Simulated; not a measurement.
C₄H₆N₂ (`Cc1ncc[nH]1`), 12 atoms. Charge 0, multiplicity 1. All runs use 4 threads of an Arm Neoverse V1 on a shared host. Correlated methods freeze the cores.

How many basis functions does each run have, and how long does it take? RHF-CCSD(T)/def2-SVP energy; RHF-MP2/def2-QZVPP energy; RKS ωB97M-V/def2-TZVPP energy and forces; RKS B97M-V/def2-TZVPP energy; RKS PBE0-D4/def2-QZVPP energy; RKS ωB97M-V/def2-SVP energy; RHF-CCSD(T)/def2-TZVPP energy; RKS PBE0-D4/def2-TZVP relaxation (5 steps); direct RPA on PBE orbitals/def2-TZVPP energy; RKS ωB97M-V/def2-QZVPP energy; RKS PBE0-D4/def2-SVP energy; RKS r2SCAN-D4/def2-TZVPP energy and forces. (Best estimate.)

The calculation gave: Other jobs shared the machine, so times are rough.

```
                                level                   job  functions  wall time  peak host memory (GiB)
                 RKS PBE0-D4/def2-SVP                energy        114      1.2 s                     0.5
                 RKS ωB97M-V/def2-SVP                energy        114      4.6 s                     0.5
             RKS r2SCAN-D4/def2-TZVPP     energy and forces        270        6 s                    0.37
direct RPA on PBE orbitals/def2-TZVPP                energy        270      6.5 s                    0.74
               RKS PBE0-D4/def2-QZVPP                energy        522        9 s                     1.8
                RKS B97M-V/def2-TZVPP                energy        270      9.5 s                    0.43
                 RHF-CCSD(T)/def2-SVP                energy        114      9.5 s                    0.65
               RKS ωB97M-V/def2-TZVPP     energy and forces        270       14 s                    0.98
               RKS ωB97M-V/def2-QZVPP                energy        522       20 s                     2.2
                RKS PBE0-D4/def2-TZVP  relaxation (5 steps)        222       23 s                    0.59
                   RHF-MP2/def2-QZVPP                energy        522       33 s                     3.9
               RHF-CCSD(T)/def2-TZVPP                energy        270    4.7 min                     7.6
```
